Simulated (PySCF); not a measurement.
Order these species by their calculated properties.

Each SMILES stands for a single optimised conformer of the isolated species, non-relativistic unless stated; the electronic structure was computed with PySCF and density fitting.

Dipoles, sizes and rotational constants follow the conformer. The torsions of the flexible species, by atom-mapped SMILES:
- `[CH3:1][C@@H:2]([OH:3])[CH2:4][C@@H:5]1[CH2:6][C@H:7]1[S-:8]`: C1–C2–C4–C5 179°, C2–C4–C5–C6 158°, H–O3–C2–C1 169°
- `[CH2:1]=[CH:2][c:3]1[cH:4][o:5][c:6]([NH2:7])[cH:8][c:9]1=[S:10]`: C1–C2–C3–C4 -18°, H–N7–C6–O5 15°, H–N7–C6–O5 164°
- `[CH3:1][C:2]1([CH3:3])[O:4][Si@@H:5]([O:6][SiH3:7])[Si@@H:8]1[Cl:9]`: O4–Si5–O6–Si7 30°
- `[OH:1][CH2:2][c:3]1[cH:4][c:5]2[nH:6][cH:7][cH:8][c:9]2[s:10]1`: O1–C2–C3–C4 84°, H–O1–C2–C3 -53°
- `[F:1][c:2]1[p:3][cH:4][p:5][c:6]([C:7]([F:8])([F:9])[F:10])[p:11]1`: P5–C6–C7–F8 -45°
- `[CH3:1][C@@H:2]1[CH2:3][Si@@:4]([O:5][SiH3:6])([SiH2:7][Cl:8])[O:9]1`: C3–Si4–O5–Si6 -151°, C3–Si4–Si7–Cl8 -116°
- `[CH3:1][S:2][Si@@:3]1([CH3:4])[CH2:5][CH2:6][C@@H:7]1[C:8]#[N:9]`: C1–S2–Si3–C4 -45°
- `[CH3:1][C@@:2]1([C:3]([F:4])([F:5])[F:6])[CH2:7][C@H:8]1[C:9](=[O:10])[Cl:11]`: C1–C2–C3–F4 178°, C7–C8–C9–O10 25°

The conformers of `O=CC[S+]1CCCC1` and `C[C@@H](OC=O)OC(=O)C(F)(F)F` aren't listed.

Question: Rank by smallest rotational constant, lowest first (GFN2-xTB).
A. `CC1(C)O[Si@@H](O[SiH3])[Si@@H]1Cl`
B. `C=Cc1coc(N)cc1=S`
C. `C[C@@H](O)C[C@@H]1C[C@H]1[S-]`
D. `Cl/C=C\Cl`

Answer: A (0.440 GHz), B (0.609 GHz), C (0.755 GHz), D (2.112 GHz).

Question: Rank by HOMO–LUMO gap, highest first (PBE0/pcSseg-1 at GFN2-xTB geometries).
A. `OCc1cc2[nH]ccc2s1`
B. `C(c1coc(cc1=S)N)=C`
C. `C=C(C)C#CC(Cl)(Cl)Cl`
D. `FC(F)(c1pc(pcp1)F)F`

Answer: C (5.81 eV), A (5.50 eV), D (4.56 eV), B (4.00 eV).

Question: Give the two extremes of that set in kcal/mol.

Answer: `C=Cc1coc(N)cc1=S`: 92 kcal/mol; `C=C(C)C#CC(Cl)(Cl)Cl`: 134 kcal/mol.

Question: Rank by HOMO energy, lowest first (PBE0/pcSseg-1 at GFN2-xTB geometries).
A. `O=CC[S+]1CCCC1`
B. `C=CC1=COC(N)=CC1=S`
C. `C[C@@H](OC=O)OC(=O)C(F)(F)F`
D. `C[C@@H]1C[Si@@](O[SiH3])([SiH2]Cl)O1`
E. `FC1=PC(C(F)(F)F)=PC=P1`

Answer: A (-12.41 eV), C (-8.86 eV), E (-7.94 eV), D (-7.59 eV), B (-5.69 eV).

Question: Rank by dipole moment, lowest first (PBE0/pcSseg-1 at GFN2-xTB geometries).
A. `Cl/C=C\Cl`
B. `C=CC1=COC(N)=CC1=S`
C. `CC1(C)O[Si@@H](O[SiH3])[Si@@H]1Cl`
D. `C[C@@]1(C(F)(F)F)C[C@H]1C(=O)Cl`
E. `CS[Si@@]1(C)CC[C@@H]1C#N`

Answer: C (1.44 D), D (1.63 D), A (1.98 D), E (4.84 D), B (6.47 D).

Cost: 12 timed runs behind this (PBE0/pcSseg-1 NMR shielding; inputs of 6 to 20 atoms) needed 4.7 s to 4.3 min of wall time each (median 49 s), on one thread of various AMD EPYC, Arm Neoverse and Intel Xeon processors (where recorded). Some hosts were shared with other jobs, which can slow a run.
